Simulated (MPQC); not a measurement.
# P2H4 at 5 levels

Aim: a comparison of 5 runs (HF/STO-3G, HF/def2-SVP, BP86/6-31G*, PBE0/def2-SVP, MP2/6-31+G*) of P2H4. 

Program for the calculation: MPQC 2.3.1.

### Step 1. Starting point

P2H4 has 6 atoms, charge 0, and is taken as a singlet. The coordinates come from a GFN2-xTB relaxation.

Bond lengths: P1–P2 2.153 Å, P1–H3 1.396 Å, P1–H4 1.395 Å, P2–H5 1.396 Å, P2–H6 1.397 Å. Angles: P1–P2–H5 94.0°, P1–P2–H6 93.9°, P2–P1–H3 93.7°, P2–P1–H4 93.8°, H5–P2–H6 92.1°, H3–P1–H4 92.1°.

### Step 2. Energy and forces at HF/STO-3G (run 1)

job.in reads:

```
molecule<Molecule>: (
   symmetry = c1
   unit = bohr
   { atoms geometry } = {
      P  [ -0.53501926 -0.33051310 -1.93755509 ]
      P  [ 0.53586964 0.32699821 1.93303865 ]
      H  [ -3.09544698 0.12147160 -1.48574047 ]
      H  [ -0.83476762 -2.92826291 -1.59848153 ]
      H  [ 3.09773355 -0.11744648 1.49220334 ]
      H  [ 0.83163067 2.92775268 1.59653512 ]
   }
)
basis<GaussianBasisSet>: (
   name = "STO-3G"
   molecule = $:molecule
   basisdir = "."
   puream = yes
)
mpqc: (
   checkpoint = no
   savestate = no
   restart = no
   do_energy = yes
   do_gradient = yes
   optimize = no
   mole<CLHF>: (
      molecule = $:molecule
      basis = $:basis
      total_charge = 0
      memory = 1000000000
      print_evals = yes
      print_npa = yes
      maxiter = 120
      value_accuracy = 1e-08
      guess_wavefunction<ExtendedHuckelWfn>: (
         molecule = $:molecule
         total_charge = 0
         multiplicity = 1
         basis<GaussianBasisSet>: (
            name = "STO-3G"
            molecule = $:molecule
         )
      )
   )
)
```

The basis set STO-3G is read from a file made from the Basis Set Exchange's data (not shown).

The run is started by

```console
$ mpqc job.in > job.out
```

What it wrote:

```text
MPQC: Massively Parallel Quantum Chemistry
[...]
  CLSCF::init: total charge = 0
[...]
  nbasis = 22
[...]
  iter     1 energy = -673.7641609028 delta = 4.92870e-01
[...]
  LUMO is    18   A =   0.381425
  total scf energy = -676.1400537826
[...]
Value of the MolecularEnergy: -676.1400537826
  Gradient of the MolecularEnergy:
      1    0.0194594794
      2    0.0137249035
      3    0.0023929873
      4   -0.0191569234
      5   -0.0146859859
      6   -0.0028316735
      7   -0.0089625431
      8    0.0001745616
      9    0.0052075476
     10   -0.0022251128
     11   -0.0081929408
     12    0.0046462091
[...]
      symmetry = c1
[...]
```

It took 0.26 s on 1 thread of Arm Neoverse V1, shared host.

### Step 3. Energy and forces at HF/def2-SVP (run 2)

run.in reads:

```
% emacs should use -*- KeyVal -*- mode
molecule<Molecule>: (
    symmetry = c1
    unit = angstrom
    { atoms geometry } = {
        P  [ -0.283120 -0.174900 -1.025310 ]
        P  [ 0.283570 0.173040 1.022920 ]
        H  [ -1.638040 0.064280 -0.786220 ]
        H  [ -0.441740 -1.549570 -0.845880 ]
        H  [ 1.639250 -0.062150 0.789640 ]
        H  [ 0.440080 1.549300 0.844850 ]
    }
)
basis<GaussianBasisSet>: (
    name = "def2-SVP"
    molecule = $:molecule
    basisdir = "."
    puream = yes
)
mpqc: (
    checkpoint = no
    savestate = no
    restart = no
    do_energy = yes
    do_gradient = yes
    optimize = no
    mole<CLHF>: (
        molecule = $:molecule
        basis = $:basis
        total_charge = 0
        memory = 1000000000
        print_evals = yes
        print_npa = yes
        maxiter = 120
        value_accuracy = 1e-08
        guess_wavefunction<CLHF>: (
            molecule = $:molecule
            total_charge = 0
            memory = 1000000000
            value_accuracy = 1e-3
            basis<GaussianBasisSet>: (
                name = "STO-3G"
                molecule = $:molecule
            )
        )
    )
)
```

The basis set def2-SVP is read from a file made from the Basis Set Exchange's data (not shown).

The run is started by

```console
$ mpqc run.in > run.out
```

What it wrote:

```text
MPQC: Massively Parallel Quantum Chemistry
[...]
      CLSCF::init: total charge = 0
[...]
      nbasis = 22
[...]
      iter     1 energy = -675.6911717675 delta = 5.05407e-01
[...]
  LUMO is    18   A =   0.160302
  total scf energy = -683.5739218000
[...]
Value of the MolecularEnergy: -683.5739218000
  Gradient of the MolecularEnergy:
      1    0.0050160423
      2    0.0024316376
      3    0.0232202096
      4   -0.0047782007
      5   -0.0031171011
      6   -0.0234385949
      7    0.0085851415
      8   -0.0039598600
      9    0.0020788861
     10   -0.0011613982
     11    0.0097799180
     12    0.0024180934
[...]
      symmetry = c1
[...]
```

Run time: 3.3 s. Hardware: 1 thread of Arm Neoverse V1, shared host; peak memory 0.16 GiB.

Runs 3 to 4 aren't shown in full; the table further down has their settings and results.

### Step 4. Energy and forces at MP2/6-31+G(d) (spherical functions) (run 5)

mol.in reads:

```
molecule<Molecule>: (
    symmetry = c1
    unit = angstrom
    { atoms geometry } = {
        P  [ -0.283120      -0.174900      -1.025310 ]
        P  [ 0.283570       0.173040       1.022920 ]
        H  [ -1.638040       0.064280      -0.786220 ]
        H  [ -0.441740      -1.549570      -0.845880 ]
        H  [ 1.639250      -0.062150       0.789640 ]
        H  [ 0.440080       1.549300       0.844850 ]
    }
)
basis<GaussianBasisSet>: (
    name = "6-31+G*"
    molecule = $:molecule
    basisdir = "."
    puream = yes
)
mpqc: (
    checkpoint = no
    savestate = no
    restart = no
    do_energy = yes
    do_gradient = yes
    optimize = no
    mole<MBPT2>: (
        molecule = $:molecule
        basis = $:basis
        memory = 1000000000
        method = mp
        nfzc = 10
        reference<CLHF>: (
            molecule = $:molecule
            basis = $:basis
            total_charge = 0
            memory = 1000000000
            print_evals = yes
            maxiter = 120
            value_accuracy = 1e-08
            guess_wavefunction<CLHF>: (
                molecule = $:molecule
                total_charge = 0
                memory = 1000000000
                value_accuracy = 1e-3
                basis<GaussianBasisSet>: (
                    name = "STO-2G"
                    molecule = $:molecule
                )
            )
        )
    )
)
```

The basis set 6-31+G* is read from a file made from the Basis Set Exchange's data (not shown).

The run is started by

```console
$ mpqc -o mol.out mol.in
```

What it wrote:

```text
MPQC: Massively Parallel Quantum Chemistry
[...]
      CLSCF::init: total charge = 0
[...]
      nbasis = 22
[...]
      iter     1 energy = -657.1808883849 delta = 5.00416e-01
[...]
  LUMO is    18   A =   0.064010
  total scf energy = -683.7454111470
[...]
  MP2 correlation energy [au]:         -0.203370316573
  MP2 energy [au]:                   -683.948781463622
[...]
Value of the MolecularEnergy: -683.9487814636
  Gradient of the MolecularEnergy:
      1    0.0018940367
      2    0.0002453652
      3    0.0197234776
      4   -0.0016471190
      5   -0.0009101939
      6   -0.0199066791
      7    0.0096678943
      8   -0.0034677414
      9    0.0017302916
     10   -0.0003862794
     11    0.0106837712
     12    0.0020900956
[...]
        symmetry = c1
[...]
```

Run time: 15 s. Hardware: 1 thread of Arm Neoverse V1, shared host; peak memory 0.22 GiB.

### Step 5. All runs side by side

```tsv
run	level	starting guess	integration grid	energy (Eh)	HOMO energy (eV)	LUMO energy (eV)	HOMO–LUMO gap (eV)	wall time
1	HF/STO-3G	huckel STO-3G	–	-676.140054	-6.51	10.38	16.89	0.26 s
2	HF/def2-SVP	STO-3G	–	-683.573922	-9.20	4.36	13.57	3.3 s
3	BP86/6-31G* (spherical functions)	3-21G	xfine	-685.117350	-5.73	-0.69	5.03	25 s
4	PBE0/def2-SVP	3-21G	xfine	-684.613580	-6.74	0.61	7.35	28 s
5	MP2/6-31+G* (spherical functions)	STO-2G	–	-683.948781	-9.25	1.74	11.00	15 s
```

### Step 6. Results

| quantity | value |
| --- | --- |
| run 5: total energy | -683.94878 Eh |
| run 5: HOMO energy (Hartree–Fock orbitals) | -9.25 eV |
| run 5: LUMO energy (Hartree–Fock orbitals) | 1.74 eV |
| run 5: HOMO–LUMO gap (Hartree–Fock orbitals) | 11.00 eV |
| run 5: correlation energy (10 core orbitals frozen) | -203.4 mEh |
| run 5: largest force on an atom | 1.028 eV/Å |

Over runs 1, 2, 3, 4 the HOMO–LUMO gap runs from 5.03 eV (BP86/6-31G*) to 16.89 eV (HF/STO-3G). The two ends differ in method and basis. Totals of different functionals can't be ranked against each other. In run 1 the basis is minimal, so the values are rough. All runs together took 71 s, the longest 28 s.
